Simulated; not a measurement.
Nudged elastic band run: CH3Cl2

Input:

```yaml
crystal:
  periodic: [false, false, false]
  atoms:
    - { symbol: H, position_ang: [0.159976, 0.552844, -0.046491] }
    - { symbol: C, position_ang: [-0.123615, -0.450853, 0.296325] }
    - { symbol: Cl, position_ang: [1.082281, -1.613945, -0.33689] }
    - { symbol: Cl, position_ang: [-1.791842, -0.778139, -0.267441] }
    - { symbol: H, position_ang: [0.789997, 2.808379, -1.036718] }
    - { symbol: H, position_ang: [-0.116796, -0.518385, 1.391316] }
magnetization:
  spin_polarized: true
  initial_magnetization: 1
basis:
  gaussian: { orbitals: "6-31G*" }
hamiltonian:
  xc: pbe
neb:
  order_check: false
  images: 1
  f_tol: 0.05
  max_iterations: 60
  climbing: false
  final_atoms:
    - { symbol: H, position_ang: [0.4917959, 1.73677666, -0.52228285] }
    - { symbol: C, position_ang: [-0.23075969, -0.82560006, 0.36585678] }
    - { symbol: Cl, position_ang: [1.0108536, -1.82268561, -0.28225641] }
    - { symbol: Cl, position_ang: [-1.84084206, -0.99326157, -0.21346035] }
    - { symbol: H, position_ang: [0.68581143, 2.42496251, -0.75552234] }
    - { symbol: H, position_ang: [-0.11685817, -0.52029092, 1.40776617] }
  initial_path:
    images:
      - { positions_ang: [[0.159976, 0.552844, -0.046491], [-0.123615, -0.450853, 0.296325], [1.082281, -1.613945, -0.33689], [-1.791842, -0.778139, -0.267441], [0.789997, 2.808379, -1.036718], [-0.116796, -0.518385, 1.391316]] }
      - { positions_ang: [[0.26550102, 0.93089875, -0.251825], [-0.09305428, -0.33887772, 0.22175839], [1.07588924, -1.47773842, -0.37714741], [-1.71526986, -0.66544993, -0.30994518], [0.51219501, 1.81543138, -0.58815525], [-0.04526014, -0.26436306, 1.30541545]] }
      - { positions_ang: [[0.4917959, 1.73677666, -0.52228285], [-0.23075969, -0.82560006, 0.36585678], [1.0108536, -1.82268561, -0.28225641], [-1.84084206, -0.99326157, -0.21346035], [0.68581143, 2.42496251, -0.75552234], [-0.11685817, -0.52029092, 1.40776617]] }
```

Run as:

```bash
$ dft run input.yaml --threads 2 --pin off --max-ram 3072MiB --backend cpu --events-out ev --progress --plain --runs-dir out
```

Output, in part (warnings, iteration lines, the closing report on the highest movable image, with atoms numbered from 0):

```
NEB end point (image 0): max|allowed force component| = 1.175e-2 eV/Å (the criterion of neb.relax_end_points is 1.000e-2)
NEB end point (image 2): max|allowed force component| = 7.375e-3 eV/Å (the criterion of neb.relax_end_points is 1.000e-2)
NEB iter   1: max|band force component| = 5.564e-1 eV/Å  barrier→ = 0.2257 eV  barrier← = 0.4743 eV  Δτ_max = 0.2000 Å  (84 SCF iters)
NEB iter   2: max|band force component| = 8.419e-1 eV/Å  barrier→ = 0.2268 eV  barrier← = 0.4754 eV  Δτ_max = 0.0524 Å  (30 SCF iters)
NEB iter   3: max|band force component| = 5.139e-1 eV/Å  barrier→ = 0.1726 eV  barrier← = 0.4212 eV  Δτ_max = 0.0962 Å  (30 SCF iters)
NEB iter   4: max|band force component| = 4.484e-1 eV/Å  barrier→ = 0.1084 eV  barrier← = 0.3570 eV  Δτ_max = 0.0645 Å  (30 SCF iters)
NEB iter   5: max|band force component| = 2.829e-1 eV/Å  barrier→ = 0.1074 eV  barrier← = 0.3560 eV  Δτ_max = 0.0857 Å  (30 SCF iters)
NEB iter   6: max|band force component| = 2.960e-1 eV/Å  barrier→ = 0.2121 eV  barrier← = 0.4607 eV  Δτ_max = 0.0254 Å  (31 SCF iters)
NEB iter   7: max|band force component| = 1.603e-1 eV/Å  barrier→ = 0.1921 eV  barrier← = 0.4406 eV  Δτ_max = 0.0465 Å  (31 SCF iters)
NEB iter   8: max|band force component| = 2.990e-1 eV/Å  barrier→ = 0.1162 eV  barrier← = 0.3648 eV  Δτ_max = 0.0205 Å  (31 SCF iters)
NEB iter   9: max|band force component| = 3.172e-1 eV/Å  barrier→ = 0.1082 eV  barrier← = 0.3568 eV  Δτ_max = 0.0468 Å  (31 SCF iters)
NEB iter  10: max|band force component| = 2.583e-1 eV/Å  barrier→ = 0.1298 eV  barrier← = 0.3783 eV  Δτ_max = 0.0933 Å  (31 SCF iters)
NEB iter  11: max|band force component| = 5.117e-1 eV/Å  barrier→ = 0.1082 eV  barrier← = 0.3568 eV  Δτ_max = 0.0938 Å  (31 SCF iters)
NEB iter  12: max|band force component| = 1.510e-1 eV/Å  barrier→ = 0.1640 eV  barrier← = 0.4125 eV  Δτ_max = 0.0991 Å  (31 SCF iters)
NEB iter  13: max|band force component| = 8.103e-1 eV/Å  barrier→ = 0.3915 eV  barrier← = 0.6401 eV  Δτ_max = 0.0497 Å  (31 SCF iters)
NEB iter  14: max|band force component| = 7.806e-1 eV/Å  barrier→ = 0.3566 eV  barrier← = 0.6052 eV  Δτ_max = 0.0992 Å  (31 SCF iters)
NEB iter  15: max|band force component| = 9.258e-2 eV/Å  barrier→ = 0.1836 eV  barrier← = 0.4322 eV  Δτ_max = 0.1790 Å  (30 SCF iters)
NEB iter  16: max|band force component| = 7.610e-1 eV/Å  barrier→ = 0.3278 eV  barrier← = 0.5763 eV  Δτ_max = 0.0896 Å  (32 SCF iters)
NEB iter  17: max|band force component| = 4.884e-1 eV/Å  barrier→ = 0.2886 eV  barrier← = 0.5371 eV  Δτ_max = 0.1453 Å  (31 SCF iters)
NEB iter  18: max|band force component| = 9.601e-1 eV/Å  barrier→ = 0.2074 eV  barrier← = 0.4559 eV  Δτ_max = 0.1795 Å  (36 SCF iters)
NEB iter  19: max|band force component| = 2.625e-1 eV/Å  barrier→ = 0.1996 eV  barrier← = 0.4482 eV  Δτ_max = 0.0880 Å  (35 SCF iters)
NEB iter  20: max|band force component| = 3.417e-1 eV/Å  barrier→ = 0.1923 eV  barrier← = 0.4408 eV  Δτ_max = 0.1042 Å  (30 SCF iters)
NEB iter  21: max|band force component| = 4.485e-1 eV/Å  barrier→ = 0.0684 eV  barrier← = 0.3169 eV  Δτ_max = 0.1363 Å  (35 SCF iters)
NEB iter  22: max|band force component| = 8.467e-1 eV/Å  barrier→ = 0.3485 eV  barrier← = 0.5971 eV  Δτ_max = 0.1885 Å  (35 SCF iters)
NEB iter  23: max|band force component| = 5.519e-1 eV/Å  barrier→ = 0.0835 eV  barrier← = 0.3320 eV  Δτ_max = 0.1751 Å  (35 SCF iters)
NEB iter  24: max|band force component| = 1.196e0 eV/Å  barrier→ = 0.2965 eV  barrier← = 0.5450 eV  Δτ_max = 0.2000 Å  (31 SCF iters)
NEB iter  25: max|band force component| = 2.853e-1 eV/Å  barrier→ = 0.2361 eV  barrier← = 0.4846 eV  Δτ_max = 0.1358 Å  (35 SCF iters)
NEB iter  26: max|band force component| = 4.890e-1 eV/Å  barrier→ = 0.2102 eV  barrier← = 0.4588 eV  Δτ_max = 0.1162 Å  (30 SCF iters)
NEB iter  27: max|band force component| = 5.555e-1 eV/Å  barrier→ = 0.2824 eV  barrier← = 0.5309 eV  Δτ_max = 0.0954 Å  (30 SCF iters)
NEB iter  28: max|band force component| = 6.359e-1 eV/Å  barrier→ = 0.0262 eV  barrier← = 0.2748 eV  Δτ_max = 0.0814 Å  (35 SCF iters)
NEB iter  29: max|band force component| = 8.737e-1 eV/Å  barrier→ = 0.0132 eV  barrier← = 0.2618 eV  Δτ_max = 0.1013 Å  (31 SCF iters)
NEB iter  30: max|band force component| = 1.229e-1 eV/Å  barrier→ = 0.1834 eV  barrier← = 0.4320 eV  Δτ_max = 0.2000 Å  (35 SCF iters)
NEB iter  31: max|band force component| = 1.560e0 eV/Å  barrier→ = 0.3038 eV  barrier← = 0.5523 eV  Δτ_max = 0.0992 Å  (35 SCF iters)
NEB iter  32: max|band force component| = 3.286e-1 eV/Å  barrier→ = 0.1933 eV  barrier← = 0.4419 eV  Δτ_max = 0.0639 Å  (30 SCF iters)
NEB iter  33: max|band force component| = 3.943e-1 eV/Å  barrier→ = 0.1123 eV  barrier← = 0.3609 eV  Δτ_max = 0.0318 Å  (31 SCF iters)
NEB iter  34: max|band force component| = 4.255e-1 eV/Å  barrier→ = 0.0985 eV  barrier← = 0.3470 eV  Δτ_max = 0.0646 Å  (31 SCF iters)
NEB iter  35: max|band force component| = 5.705e-1 eV/Å  barrier→ = 0.0641 eV  barrier← = 0.3126 eV  Δτ_max = 0.0726 Å  (29 SCF iters)
NEB iter  36: max|band force component| = 2.562e-1 eV/Å  barrier→ = 0.1124 eV  barrier← = 0.3610 eV  Δτ_max = 0.0483 Å  (30 SCF iters)
NEB iter  37: max|band force component| = 7.981e-2 eV/Å  barrier→ = 0.1740 eV  barrier← = 0.4226 eV  Δτ_max = 0.0825 Å  (31 SCF iters)
NEB iter  38: max|band force component| = 2.865e-1 eV/Å  barrier→ = 0.2122 eV  barrier← = 0.4608 eV  Δτ_max = 0.0400 Å  (31 SCF iters)
NEB iter  39: max|band force component| = 1.685e-1 eV/Å  barrier→ = 0.1755 eV  barrier← = 0.4241 eV  Δτ_max = 0.0816 Å  (30 SCF iters)
NEB iter  40: max|band force component| = 4.277e-1 eV/Å  barrier→ = 0.0830 eV  barrier← = 0.3316 eV  Δτ_max = 0.0326 Å  (31 SCF iters)
NEB iter  41: max|band force component| = 1.336e-1 eV/Å  barrier→ = 0.1576 eV  barrier← = 0.4062 eV  Δτ_max = 0.0260 Å  (31 SCF iters)
NEB iter  42: max|band force component| = 7.258e-2 eV/Å  barrier→ = 0.1749 eV  barrier← = 0.4235 eV  Δτ_max = 0.0044 Å  (31 SCF iters)
NEB iter  43: max|band force component| = 3.910e-2 eV/Å  barrier→ = 0.1696 eV  barrier← = 0.4182 eV  Δτ_max = 0.0000 Å  (52 SCF iters)
Total energy: -26115.53746895 eV, -959.7283002367 hartree
Atom 0 at     0.287769     1.013300    -0.273810 Å, force     0.366651     1.309824    -0.552440 eV/Å
Atom 1 at    -0.109213    -0.399642     0.255514 Å, force    -0.075631    -0.173271    -0.018595 eV/Å
Atom 2 at     1.110800    -1.474763    -0.377666 Å, force    -0.007066    -0.012785    -0.012080 eV/Å
Atom 3 at    -1.743876    -0.645342    -0.309137 Å, force     0.025221    -0.010795    -0.002257 eV/Å
Atom 4 at     0.516399     1.832626    -0.644042 Å, force    -0.350107    -1.259632     0.619972 eV/Å
Atom 5 at    -0.061879    -0.326278     1.349242 Å, force     0.040933     0.146658    -0.034600 eV/Å
Dipole moment:     0.007873     0.002401     0.230453 e Å
```

It converged. No image climbed, so the highest image needn't sit at the top of the path. So few images can step over the top or miss a turn of the path.

Final band (atoms are numbered from 1 in the order of the input):

```json
{"image": "0", "path coordinate (Å)": "0.00", "energy (eV)": "0.000", "H1–C2 (Å)": "1.10", "H1–H5 (Å)": "2.54"}
{"image": "1", "path coordinate (Å)": "1.25", "energy (eV)": "0.170", "H1–C2 (Å)": "1.56", "H1–H5 (Å)": "0.93"}
{"image": "2", "path coordinate (Å)": "2.49", "energy (eV)": "-0.249", "H1–C2 (Å)": "2.81", "H1–H5 (Å)": "0.75"}
```

The run took 30 s on 2 threads of AMD EPYC 9R14 (Zen 4), on a shared host, peak memory 0.15 GiB.
